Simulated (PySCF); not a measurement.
# PH⁺: spin, charge, geometry and surroundings, part 2 of 3

PySCF 2.14.0; each run moves one setting of the base script, with the edits that it forces. Earlier steps stand in the parts before.

## 4. PCM, ε = 32.6

Edit 2 changes solvent: none (gas phase) → PCM, ε = 32.6; step after the SCF: casscf → analyze.

Input file input.py:

```python
from pyscf import gto, scf, solvent

mol = gto.M(
    atom='P 0 0 0; H 0 0 1.337',
    basis='jorge-dzp-dkh',
    charge=1,
    spin=1,
    verbose=4,
)
mf = scf.ROHF(mol)
mf = mf.sfx2c1e()
mf = solvent.PCM(mf)
mf.with_solvent.eps = 32.6
mf.kernel()
mf.analyze()
print('orbital energies (hartree):', mf.mo_energy[..., max(0, mol.nelec[1]-3):mol.nelec[0]+3].round(4))
```

Launch:

```bash
OMP_NUM_THREADS=1 python input.py
```

The log of the run:

```text
[... 11 set-up lines left out, the same as in an earlier log ...]
[INPUT]  2 H      0.000000000000   0.000000000000   1.337000000000 AA    0.000000000000   0.000000000000   2.526563828543 Bohr   0.0
[... 1 set-up line left out, the same as in an earlier log ...]
nuclear repulsion = 5.93691710082274
[... 6 set-up lines left out, the same as in an earlier log ...]
******** <class 'pyscf.solvent._attach_solvent.PCMsfX2C1eROHF'> ********
method = PCMsfX2C1eROHF
[... 17 set-up lines left out, the same as in an earlier log ...]
******** <class 'pyscf.solvent.pcm.PCM'> (In testing) ********
[... 1 set-up line left out, the same as in an earlier log ...]
WARN: PCM is an experimental feature. It is still in testing.
Features and APIs may be changed in the future.
[... 1 set-up line left out, the same as in an earlier log ...]
lebedev_order = 29 (302 grids per sphere)
eps = 32.6
frozen = False
[... 1 set-up line left out, the same as in an earlier log ...]
PCM E_diel = -0.000154197219399181
Solvent Energy = -0.000154197219399181
init E= -341.812276728659

WARN: HOMO -0.163867573995991 >= LUMO -0.163867573975129

PCM E_diel = -0.126605165493335
Solvent Energy = -0.126605165493335
cycle= 1 E= -341.814470130268  delta_E= -0.00219  |g|= 0.288  |ddm|= 0.933
  HOMO = -0.301503819575061  LUMO = -0.136859611844116  gap/eV = 4.48020
PCM E_diel = -0.123208070620069
Solvent Energy = -0.123208070620069
cycle= 2 E= -341.856708150037  delta_E= -0.0422  |g|= 0.0733  |ddm|= 0.529
  HOMO = -0.24515995214999  LUMO = -0.0866032791798546  gap/eV = 4.31455
PCM E_diel = -0.123214471706451
Solvent Energy = -0.123214471706451
cycle= 3 E= -341.85734107995  delta_E= -0.000633  |g|= 0.0118  |ddm|= 0.0432
  HOMO = -0.238803774081958  LUMO = -0.0808858771155769  gap/eV = 4.29716
PCM E_diel = -0.123221668811314
Solvent Energy = -0.123221668811314
cycle= 4 E= -341.857394764658  delta_E= -5.37e-05  |g|= 0.0025  |ddm|= 0.0135
  HOMO = -0.239310743503793  LUMO = -0.0812833058138125  gap/eV = 4.30015
PCM E_diel = -0.123235188353032
Solvent Energy = -0.123235188353032
cycle= 5 E= -341.857399049832  delta_E= -4.29e-06  |g|= 0.000463  |ddm|= 0.0046
  HOMO = -0.239392709077606  LUMO = -0.0813449723424355  gap/eV = 4.30070
PCM E_diel = -0.12324080786449
Solvent Energy = -0.12324080786449
cycle= 6 E= -341.85739922688  delta_E= -1.77e-07  |g|= 7.42e-05  |ddm|= 0.00115
  HOMO = -0.239389981653702  LUMO = -0.0813429755664714  gap/eV = 4.30068
PCM E_diel = -0.123241964331698
Solvent Energy = -0.123241964331698
cycle= 7 E= -341.857399231619  delta_E= -4.74e-09  |g|= 1.18e-05  |ddm|= 0.000194
  HOMO = -0.239389265833978  LUMO = -0.0813422985466445  gap/eV = 4.30068
PCM E_diel = -0.1232421431651
Solvent Energy = -0.1232421431651
cycle= 8 E= -341.857399231752  delta_E= -1.32e-10  |g|= 1.65e-06  |ddm|= 2.98e-05
  HOMO = -0.239389166598301  LUMO = -0.0813422088039886  gap/eV = 4.30068
PCM E_diel = -0.123242156041898
Solvent Energy = -0.123242156041898
Extra cycle  E= -341.857399231754  delta_E= -2.39e-12  |g|= 6.34e-07  |ddm|= 3.28e-06
converged SCF energy = -341.857399231754
**** SCF Summaries ****
Total Energy =                        -341.857399231753959
Nuclear Repulsion Energy =               5.936917100822739
One-electron Energy =                 -479.073639817013486
Two-electron Energy =                  131.402565640478713
Two-electron Coulomb Energy =          154.202515080595873
DFT Exchange-Correlation Energy =      -22.799949440117160
HOMO-LUMO gap [eV] =                     4.300676777827671
**** MO energy ****
                Roothaan           | alpha              | beta
MO #1   energy= -80.3441845543074  | -80.3480630330445  | -80.3403060755703  occ= 2
MO #2   energy= -7.6963811783246   | -7.7004513463577   | -7.69231101029126  occ= 2
MO #3   energy= -5.55017805641933  | -5.55205086259288  | -5.54830525024591  occ= 2
MO #4   energy= -5.54921184188062  | -5.55108297771008  | -5.54734070605119  occ= 2
MO #5   energy= -5.54847995518436  | -5.56688524861721  | -5.53007466180992  occ= 2
MO #6   energy= -0.883217562798563 | -0.921102897882908 | -0.845332227714118 occ= 2
MO #7   energy= -0.549937122250199 | -0.56797647200478  | -0.531897772495345 occ= 2
MO #8   energy= -0.239389166598301 | -0.463560245665553 | -0.0152180804822107 occ= 1
MO #9   energy= -0.0813422088039886 | -0.0930742338478616 | -0.0696101837601834 occ= 0
MO #10  energy= 0.153926128480322  | 0.145696189339928  | 0.162156067620832  occ= 0
MO #11  energy= 0.354916283235198  | 0.344840453257651  | 0.364992113212511  occ= 0
MO #12  energy= 0.444747164898773  | 0.437210726297778  | 0.452283603499831  occ= 0
MO #13  energy= 0.495262279076735  | 0.467134413724334  | 0.523390129613339  occ= 0
MO #14  energy= 0.505662085071488  | 0.50098894275176   | 0.510335227391491  occ= 0
MO #15  energy= 0.564742804882133  | 0.559316153961052  | 0.570169455803291  occ= 0
MO #16  energy= 0.568022580031982  | 0.530681211039069  | 0.60536395756986   occ= 0
MO #17  energy= 0.591919126167875  | 0.555180302055431  | 0.628657950280466  occ= 0
MO #18  energy= 0.591928724217605  | 0.554242754170372  | 0.629614694264609  occ= 0
MO #19  energy= 0.649588950564321  | 0.642514332578059  | 0.656663568550618  occ= 0
MO #20  energy= 1.06266269429729   | 1.05472850899649   | 1.07059687959831   occ= 0
MO #21  energy= 1.78516944768006   | 1.78398678291096   | 1.78635211244915   occ= 0
MO #22  energy= 1.79190565740989   | 1.78572328361294   | 1.79808803053335   occ= 0
MO #23  energy= 2.37291640090071   | 2.36930674667209   | 2.3765260551293    occ= 0
MO #24  energy= 3.18439981216921   | 3.18074622424233   | 3.18805340009589   occ= 0
MO #25  energy= 3.19980352726661   | 3.17389197586111   | 3.22571507862576   occ= 0
MO #26  energy= 3.32522578517253   | 3.32075875346379   | 3.32969281688111   occ= 0
MO #27  energy= 20.0583265423347   | 20.0532703937623   | 20.0633826909077   occ= 0
MO #28  energy= 126.071643683187   | 126.069556503279   | 126.073730863097   occ= 0
MO #29  energy= 628.691972175769   | 628.691402288833   | 628.692542062704   occ= 0
 ** Mulliken pop on meta-lowdin orthogonal AOs  **
 ** Mulliken pop  **
pop of  0 P 1s            1.99998
pop of  0 P 2s            1.99782
pop of  0 P 3s            1.82270
pop of  0 P 4s            0.01126
pop of  0 P 5s            0.00173
pop of  0 P 6s            0.00136
pop of  0 P 7s            0.00007
pop of  0 P 2px           1.99992
pop of  0 P 2py           1.99994
pop of  0 P 2pz           1.99999
pop of  0 P 3px           0.42576
pop of  0 P 3py           0.57040
pop of  0 P 3pz           1.20400
pop of  0 P 4px           0.00126
pop of  0 P 4py           0.00168
pop of  0 P 4pz           0.01716
pop of  0 P 5px           0.00010
pop of  0 P 5py           0.00013
pop of  0 P 5pz           0.00265
pop of  0 P 3dxy          0.00005
pop of  0 P 3dyz          0.00031
pop of  0 P 3dz^2         0.01567
pop of  0 P 3dxz          0.00023
pop of  0 P 3dx2-y2       0.00000
pop of  1 H 1s            0.89705
pop of  1 H 2s            0.01905
pop of  1 H 2px           0.00011
pop of  1 H 2py           0.00015
pop of  1 H 2pz           0.00944
 ** Mulliken atomic charges  **
charge of    0P =      0.92580
charge of    1H =      0.07420
Dipole moment(X, Y, Z, Debye):  0.00000, -0.00000,  1.44016
orbital energies (hartree): [-5.5485 -0.8832 -0.5499 -0.2394 -0.0813  0.1539  0.3549]
```

Run time: 0.77 s. Hardware: 1 thread of AMD EPYC 9R45, shared host.

Outcome: E(SCF) = -341.857399 Eh (-3.3459 eV from the base), 8 cycles.

## 5. Bond 2.006 Å

Edit 3 changes bond length: 1.337 Å → 2.006 Å.

Input file input.py:

```python
from pyscf import gto, scf, mcscf

mol = gto.M(
    atom='P 0 0 0; H 0 0 2.006',
    basis='jorge-dzp-dkh',
    charge=1,
    spin=1,
    verbose=4,
)
mf = scf.ROHF(mol)
mf = mf.sfx2c1e()
mf.kernel()
mc = mcscf.CASSCF(mf, 5, 5)
mc.kernel()
mc.analyze()
mf.dip_moment()
print('orbital energies (hartree):', mf.mo_energy[..., max(0, mol.nelec[1]-3):mol.nelec[0]+3].round(4))
```

Launch:

```bash
OMP_NUM_THREADS=1 python input.py
```

The log of the run:

```text
[... 11 set-up lines left out, the same as in an earlier log ...]
[INPUT]  2 H      0.000000000000   0.000000000000   2.006000000000 AA    0.000000000000   0.000000000000   3.790790605878 Bohr   0.0
[... 1 set-up line left out, the same as in an earlier log ...]
nuclear repulsion = 3.95695820727817
[... 26 set-up lines left out, the same as in an earlier log ...]
init E= -341.560137399306

WARN: HOMO -0.159359078493913 >= LUMO -0.159359078483199

cycle= 1 E= -341.617280941333  delta_E= -0.0571  |g|= 0.304  |ddm|= 0.87
  HOMO = -0.552667560977014  LUMO = -0.393723417044214  gap/eV = 4.32509
cycle= 2 E= -341.669986573497  delta_E= -0.0527  |g|=  0.1  |ddm|= 0.618
  HOMO = -0.472655823042658  LUMO = -0.32015365871429  gap/eV = 4.14980
cycle= 3 E= -341.671917540305  delta_E= -0.00193  |g|= 0.0137  |ddm|= 0.0762
  HOMO = -0.464037538510681  LUMO = -0.311917391926215  gap/eV = 4.13940
cycle= 4 E= -341.672009706523  delta_E= -9.22e-05  |g|= 0.00324  |ddm|= 0.0172
  HOMO = -0.464753242310536  LUMO = -0.312572781770086  gap/eV = 4.14104
cycle= 5 E= -341.672016786563  delta_E= -7.08e-06  |g|= 0.000543  |ddm|= 0.0054
  HOMO = -0.464758985926721  LUMO = -0.312593075166106  gap/eV = 4.14065
cycle= 6 E= -341.672016966365  delta_E= -1.8e-07  |g|= 4.48e-05  |ddm|= 0.000894
  HOMO = -0.46476951247142  LUMO = -0.312598105022687  gap/eV = 4.14079
cycle= 7 E= -341.672016967492  delta_E= -1.13e-09  |g|= 8.19e-06  |ddm|= 6.13e-05
  HOMO = -0.464767646041068  LUMO = -0.312596621197841  gap/eV = 4.14078
cycle= 8 E= -341.672016967546  delta_E= -5.37e-11  |g|= 1.31e-06  |ddm|= 1.64e-05
  HOMO = -0.464767635672089  LUMO = -0.312596605551946  gap/eV = 4.14078
Extra cycle  E= -341.672016967548  delta_E= -1.53e-12  |g|= 4.43e-07  |ddm|= 1.85e-06
converged SCF energy = -341.672016967548

******** <class 'pyscf.mcscf.mc1step.CASSCF'> ********
CAS (3e+2e, 5o), ncore = 5, nvir = 19
max_cycle_macro = 50
max_cycle_micro = 4
conv_tol = 1e-07
conv_tol_grad = None
orbital rotation max_stepsize = 0.02
orbital rotation threshold for CI restart = 0.01
augmented hessian ah_max_cycle = 30
augmented hessian ah_conv_tol = 1e-12
augmented hessian ah_linear dependence = 1e-14
augmented hessian ah_level shift = 1e-08
augmented hessian ah_start_tol = 2.5
augmented hessian ah_start_cycle = 3
augmented hessian ah_grad_trust_region = 3
kf_trust_region = 3
kf_interval = 4
ci_response_space = 4
ci_grad_trust_region = 3
with_dep4 0
natorb = False
canonicalization = True
sorting_mo_energy = False
ao2mo_level = 2
internal_rotation = False
******** <class 'pyscf.fci.direct_spin1.FCISolver'> ********
max. cycles = 50
conv_tol = 1e-08
davidson only = False
linear dependence = 1e-12
level shift = 0.001
max iter space = 12
nroots = 1
pspace_size = 400
spin = None
CASCI E = -341.706950611398  S^2 = 0.7500000
Set conv_tol_grad to 0.000316228
macro iter   1 ( 21 JK    4 micro), CASSCF E = -341.727341129870  dE = -2.03905185e-02  S^2 = 0.7500000
               |grad[o]|=0.0519  |grad[c]|=0.0208  |ddm|=0.0652  |maxRot[o]|=0.302
macro iter   2 ( 11 JK    4 micro), CASSCF E = -341.727817693112  dE = -4.76563241e-04  S^2 = 0.7500000
               |grad[o]|=0.0136  |grad[c]|=0.000636  |ddm|=0.00878  |maxRot[o]|=0.0517
macro iter   3 (  3 JK    1 micro), CASSCF E = -341.727817706144  dE = -1.30319791e-08  S^2 = 0.7500000
               |grad[o]|=0.00011  |grad[c]|=3.67e-05  |ddm|=4.38e-05  |maxRot[o]|=0.000213
1-step CASSCF converged in   3 macro ( 35 JK   9 micro) steps
CASSCF canonicalization
Density matrix diagonal elements [1.96253212 1.86289142 1.         0.04780048 0.12677598]
CASSCF energy = -341.727817706144
CASCI E = -341.727817706144  E(CI) = -7.88443076072429  S^2 = 0.7500000
Natural occ [1.96272555 1.86336042 1.         0.12611356 0.04780048]
Natural orbital (expansion on meta-Lowdin AOs) in CAS space
               #1        #2        #3        #4        #5
0 P 1s           0.02159  -0.00161  -0.00000   0.00100  -0.00000
0 P 2s           0.22951  -0.01711  -0.00000   0.00899  -0.00000
0 P 3s          -0.95133   0.13385   0.00000  -0.13921   0.00000
0 P 4s           0.05735  -0.01780  -0.00000   0.00252   0.00000
0 P 5s          -0.02523   0.00771   0.00000  -0.00299   0.00000
0 P 6s           0.01720  -0.00545  -0.00000  -0.00103   0.00000
0 P 7s           0.00679  -0.00214  -0.00000   0.00211  -0.00000
0 P 2px         -0.00000  -0.00000  -0.00220  -0.00000  -0.00562
0 P 2py         -0.00000   0.00000   0.00476   0.00000  -0.00260
0 P 2pz          0.00783   0.00525   0.00000   0.00229   0.00000
0 P 3px         -0.00000  -0.00000  -0.41901  -0.00000  -0.84183
0 P 3py          0.00000  -0.00000   0.90546   0.00000  -0.38957
0 P 3pz          0.01829   0.77099   0.00000   0.62733  -0.00000
0 P 4px         -0.00000  -0.00000  -0.02638  -0.00000  -0.20484
0 P 4py          0.00000  -0.00000   0.05700   0.00000  -0.09479
0 P 4pz         -0.00338   0.04366   0.00000   0.09076  -0.00000
0 P 5px         -0.00000   0.00000   0.00797   0.00000   0.07130
0 P 5py         -0.00000   0.00000  -0.01721  -0.00000   0.03299
0 P 5pz          0.00297  -0.01004  -0.00000  -0.03694   0.00000
0 P 3dxy        -0.00441   0.00937  -0.00000   0.02013   0.00000
0 P 3dyz        -0.00000   0.00000  -0.01373   0.00000  -0.12023
0 P 3dz^2       -0.01133  -0.06969  -0.00000   0.02435  -0.00000
0 P 3dxz        -0.00000   0.00000   0.00635   0.00000  -0.25982
0 P 3dx2-y2     -0.00375   0.00796  -0.00000   0.01709  -0.00000
1 H 1s          -0.19089  -0.61557  -0.00000   0.75775  -0.00000
1 H 2s           0.02186   0.00781  -0.00000  -0.01818  -0.00000
1 H 2px         -0.00000   0.00000   0.00125   0.00000  -0.01889
1 H 2py         -0.00000  -0.00000  -0.00270   0.00000  -0.00874
1 H 2pz          0.00867   0.03028   0.00000  -0.03957   0.00000
<mo_coeff-mcscf|mo_coeff-hf>  1      1        0.99999996
<mo_coeff-mcscf|mo_coeff-hf>  2      2        0.99998173
<mo_coeff-mcscf|mo_coeff-hf>  3      3        0.99999997
<mo_coeff-mcscf|mo_coeff-hf>  4      4        0.99999999
<mo_coeff-mcscf|mo_coeff-hf>  5      5        0.99997377
<mo_coeff-mcscf|mo_coeff-hf>  6      6        0.99988376
<mo_coeff-mcscf|mo_coeff-hf>  7      7        0.99961881
<mo_coeff-mcscf|mo_coeff-hf>  8      8        0.99997568
<mo_coeff-mcscf|mo_coeff-hf>  9      9        0.90684855
<mo_coeff-mcscf|mo_coeff-hf>  10     10       0.94700973
<mo_coeff-mcscf|mo_coeff-hf>  11     11       0.98867534
<mo_coeff-mcscf|mo_coeff-hf>  12     9        0.40565828
<mo_coeff-mcscf|mo_coeff-hf>  12     14       0.83130905
<mo_coeff-mcscf|mo_coeff-hf>  13     12       0.97383507
<mo_coeff-mcscf|mo_coeff-hf>  14     13       0.99987222
<mo_coeff-mcscf|mo_coeff-hf>  15     15       0.92398748
<mo_coeff-mcscf|mo_coeff-hf>  16     14      -0.45807162
<mo_coeff-mcscf|mo_coeff-hf>  16     16       0.88170767
<mo_coeff-mcscf|mo_coeff-hf>  17     17       0.99985231
<mo_coeff-mcscf|mo_coeff-hf>  18     18       0.99684313
<mo_coeff-mcscf|mo_coeff-hf>  19     19       1.00000000
<mo_coeff-mcscf|mo_coeff-hf>  20     20       0.99273680
<mo_coeff-mcscf|mo_coeff-hf>  21     21       0.99983519
<mo_coeff-mcscf|mo_coeff-hf>  22     22       0.99999216
<mo_coeff-mcscf|mo_coeff-hf>  23     23       0.99913530
<mo_coeff-mcscf|mo_coeff-hf>  24     24       0.99989963
<mo_coeff-mcscf|mo_coeff-hf>  25     25       0.99999984
<mo_coeff-mcscf|mo_coeff-hf>  26     26       0.99999426
<mo_coeff-mcscf|mo_coeff-hf>  27     27       0.99999996
<mo_coeff-mcscf|mo_coeff-hf>  28     28       1.00000000
<mo_coeff-mcscf|mo_coeff-hf>  29     29       1.00000000
** Largest CI components **
  [alpha occ-orbitals] [beta occ-orbitals]            CI coefficient
  [0 1 2]              [0 1]                           0.953033224809
  [0 2 4]              [0 4]                           0.228643436837
 ** Mulliken pop on meta-lowdin orthogonal AOs  **
 ** Mulliken pop  **
pop of  0 P 1s            1.99997
pop of  0 P 2s            1.99668
pop of  0 P 3s            1.91876
pop of  0 P 4s            0.00715
pop of  0 P 5s            0.00139
pop of  0 P 6s            0.00064
pop of  0 P 7s            0.00010
pop of  0 P 2px           1.99992
pop of  0 P 2py           1.99996
pop of  0 P 2pz           1.99998
pop of  0 P 3px           0.20952
pop of  0 P 3py           0.82717
pop of  0 P 3pz           1.15802
pop of  0 P 4px           0.00270
pop of  0 P 4py           0.00368
pop of  0 P 4pz           0.00461
pop of  0 P 5px           0.00031
pop of  0 P 5py           0.00035
pop of  0 P 5pz           0.00038
pop of  0 P 3dxy          0.00025
pop of  0 P 3dyz          0.00088
pop of  0 P 3dz^2         0.00938
pop of  0 P 3dxz          0.00327
pop of  0 P 3dx2-y2       0.00018
pop of  1 H 1s            0.85154
pop of  1 H 2s            0.00109
pop of  1 H 2px           0.00002
pop of  1 H 2py           0.00001
pop of  1 H 2pz           0.00205
 ** Mulliken atomic charges  **
charge of    0P =      0.85472
charge of    1H =      0.14528
Mulliken spin population analysis on meta-Lowdin AOs:
 ** Mulliken pop on meta-lowdin orthogonal AOs  **
 ** Mulliken pop  **
pop of  0 P 1s            0.00000
pop of  0 P 2s            0.00024
pop of  0 P 3s            0.00824
pop of  0 P 4s            0.00001
pop of  0 P 5s            0.00000
pop of  0 P 6s            0.00000
pop of  0 P 7s            0.00000
pop of  0 P 2px           0.00000
pop of  0 P 2py           0.00002
pop of  0 P 2pz           0.00000
pop of  0 P 3px           0.17303
pop of  0 P 3py           0.80797
pop of  0 P 3pz           0.09717
pop of  0 P 4px           0.00069
pop of  0 P 4py           0.00320
pop of  0 P 4pz           0.00079
pop of  0 P 5px           0.00006
pop of  0 P 5py           0.00029
pop of  0 P 5pz           0.00007
pop of  0 P 3dxy          0.00003
pop of  0 P 3dyz          0.00019
pop of  0 P 3dz^2        -0.00031
pop of  0 P 3dxz          0.00004
pop of  0 P 3dx2-y2       0.00002
pop of  1 H 1s           -0.09148
pop of  1 H 2s           -0.00005
pop of  1 H 2px           0.00000
pop of  1 H 2py           0.00001
pop of  1 H 2pz          -0.00023
 ** Mulliken atomic charges  **
charge of    0P =     13.90824
charge of    1H =      1.09176
spop of 0 P 1s          0.00000
spop of 0 P 2s          0.00024
spop of 0 P 3s          0.00824
spop of 0 P 4s          0.00001
spop of 0 P 5s          0.00000
spop of 0 P 6s          0.00000
spop of 0 P 7s          0.00000
spop of 0 P 2px         0.00000
spop of 0 P 2py         0.00002
spop of 0 P 2pz         0.00000
spop of 0 P 3px         0.17303
spop of 0 P 3py         0.80797
spop of 0 P 3pz         0.09717
spop of 0 P 4px         0.00069
spop of 0 P 4py         0.00320
spop of 0 P 4pz         0.00079
spop of 0 P 5px         0.00006
spop of 0 P 5py         0.00029
spop of 0 P 5pz         0.00007
spop of 0 P 3dxy        0.00003
spop of 0 P 3dyz        0.00019
spop of 0 P 3dz^2      -0.00031
spop of 0 P 3dxz        0.00004
spop of 0 P 3dx2-y2     0.00002
spop of 1 H 1s         -0.09148
spop of 1 H 2s         -0.00005
spop of 1 H 2px         0.00000
spop of 1 H 2py         0.00001
spop of 1 H 2pz        -0.00023
Mulliken atomic spins:
spin of  0P =      1.09176
spin of  1H =     -0.09176
Dipole moment(X, Y, Z, Debye):  0.00000, -0.00000,  1.71650
orbital energies (hartree): [-5.79   -1.0392 -0.688  -0.4648 -0.3126 -0.2051  0.1948]
```

It took 0.73 s on 1 thread of AMD EPYC 9R45, shared host.

Outcome: E(SCF) = -341.672017 Eh (+1.6986 eV from the base), 8 cycles, E(CAS) − E(SCF) = -0.05580 Eh.

Natural occupations of the active orbitals: 1.96, 1.86, 1.00, 0.13, 0.05. 2 lie more than 0.1 from a whole number, so several configurations matter.

(Part 2 of 3 ends here.)
